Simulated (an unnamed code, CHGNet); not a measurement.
**1T (CdI2-type) VSe2: properties by level of theory**

```csv
level (code),lattice constant a (Å),c axis length (Å)
CHGNet 0.3.0 (CHGNet),3.365,6.352
LDA (unnamed code),?,?
rVV10 (unnamed code),?,6.229
```

**Question.** What belongs in the gaps?

**Answer.** 
- LDA (unnamed code), lattice constant a (Å): 3.253
- LDA (unnamed code), c axis length (Å): 5.950
- rVV10 (unnamed code), lattice constant a (Å): 3.383

Caveats: the cell comes from a level without a dispersion term, which matters for the spacing of layers, chains or molecules (LDA). The unnamed code's density-functional and Hartree–Fock values are scalar-relativistic unless marked +SOC, with PAW data made under PBE.

The computed numbers hold no vibrational or temperature effects.
